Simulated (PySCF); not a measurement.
**SiO2 (silicon dioxide molecule) at revPBE/cc-pVTZ**

Aim: the vertical ionisation energy of SiO2 (silicon dioxide molecule) at revPBE/cc-pVTZ, from 2 runs. The job is set up through a Python script.

Program for the calculation: PySCF 2.14.0.

2 further runs of the same task are left out: 2 set aside as unsound or not needed.

## (1) The structure to begin with

SiO2 has 3 atoms, charge 0, and is taken as a singlet. As SMILES, `O=[Si]=O`. Geometry: relaxed at PBE0-D4/def2-TZVP.

Bond lengths: O1–Si2 1.506 Å, Si2–O3 1.506 Å. Angles: O1–Si2–O3 180.0°.

## (2) The energy at revPBE/cc-pVTZ

The input, input.py:

```python
from pyscf import gto, dft

molecule = gto.M(
    atom='''
O    0.697730   1.229600   0.518760
Si  -0.000010   0.000000   0.000000
O   -0.697730  -1.229610  -0.518760
''',
    max_memory=1860,
    verbose=3,
    basis='cc-pvtz',
)

mf = dft.RKS(molecule, xc='revpbe')
mf.conv_tol = 1e-10
mf.grids.level = 5
mf.kernel()
if not mf.converged:
    mf = mf.newton().run(mf.mo_coeff, mf.mo_occ)

e_tot = mf.e_tot
print('Final energy', e_tot)
```

Started as:

```sh
$ OMP_NUM_THREADS=1 python input.py
```

The program printed:

```text
converged SCF energy = -439.914214844222
Final energy -439.9142148442218
```

Wall time 11 s (1 thread of Arm Neoverse V2, shared host); peak memory 0.45 GiB.

## (3) The doublet cation, same level

The input, run.py:

```python
from pyscf import gto, dft

molecule = gto.Mole()
molecule.atom = '''
O      1.318519     2.323607     0.980314
Si    -0.000019     0.000000     0.000000
O     -1.318519    -2.323626    -0.980314
'''
molecule.unit = 'bohr'
molecule.verbose = 3
molecule.max_memory = 1860
molecule.charge = 1
molecule.basis = 'cc-pvtz'
molecule.spin = 1
molecule.build()

myscf = dft.UKS(molecule)
myscf.xc = 'revpbe'
myscf.grids.level = 5
myscf.conv_tol = 1e-10
myscf.kernel()
if not myscf.converged:
    myscf = myscf.newton().run(myscf.mo_coeff, myscf.mo_occ)

energy = myscf.e_tot
print('E(%s) = %.9f' % ('REVPBE', energy))
```

Started as:

```sh
$ OMP_NUM_THREADS=1 python run.py
```

The program printed:

```text
WARN: HOMO -0.427301468101767 >= LUMO -0.427301468101766

converged SCF energy = -439.468566336708  <S^2> = 0.76445611  2S+1 = 2.0144042
E(REVPBE) = -439.468566337
```

Run time: 19 s. Hardware: 1 thread of Arm Neoverse V2, shared host; peak memory 0.46 GiB.

## (4) What came out

Level: revPBE/cc-pVTZ.

| quantity | value |
| --- | --- |
| singlet SiO2: total energy | -439.91421 Eh |
| singlet SiO2: dipole moment | 0.00 D |
| singlet SiO2: HOMO energy | -8.19 eV |
| singlet SiO2: LUMO energy | -4.11 eV |
| singlet SiO2: HOMO–LUMO gap | 4.08 eV |
| doublet cation: total energy | -439.46857 Eh |
| doublet cation: HOMO energy (highest over α and β) | -16.43 eV |
| doublet cation: LUMO energy (lowest over α and β) | -16.08 eV |
| doublet cation: ⟨S²⟩ | 0.764 |
| vertical ionisation energy (to the doublet cation) | 12.127 eV |

What this shows: Removing an electron at fixed nuclei costs 12.13 eV (280 kcal/mol). −ε(HOMO) before ionisation, 8.19 eV, is 3.94 eV below this ionisation energy. Mulliken charges (doublet cation) run from +0.00 on O1 to +0.99 on Si2.
